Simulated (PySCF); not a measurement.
Gas-phase reaction: 2 (CH3)3Si → 2 CH3SiH3 + C4H6 (cyclic)

Method: PySCF energies plus ideal-gas RRHO corrections (1 bar). † marks an energy on the PBE0/def2-TZVP geometry and frequencies; other levels use their own. Open shells (unrestricted): (CH3)3Si (multiplicity 2); the rest are closed-shell singlets. (CH3)3Si: computed as isolated molecules; such fragments, hydroxides, amides, oligomers or adducts are transient or little studied in the gas. The harmonic model lacks anharmonicity and excited electronic states, which grow with temperature; levels with a mode under 35 cm⁻¹ are left out. Internal rotation in (CH3)3Si, CH3SiH3 is treated as a harmonic vibration of one conformer, which makes the entropy rough.

```csv
level,"ΔE electronic, kJ","ΔH°(298 K), kJ","ΔS°(298 K), J/K","ΔG°(1200 K), kJ"
HF/def2-TZVP†,111,79,98,-23
PBE0/def2-QZVP†,113,81,98,-21
PBE0/def2-SVP†,92,60,98,-42
PBE0/def2-TZVP,109,77,98,-25
ωB97M-V/def2-TZVP†,77,45,98,-57
```
ΔH° is lowest at ωB97M-V/def2-TZVP† and highest at PBE0/def2-QZVP†. No reference value is set beside these.
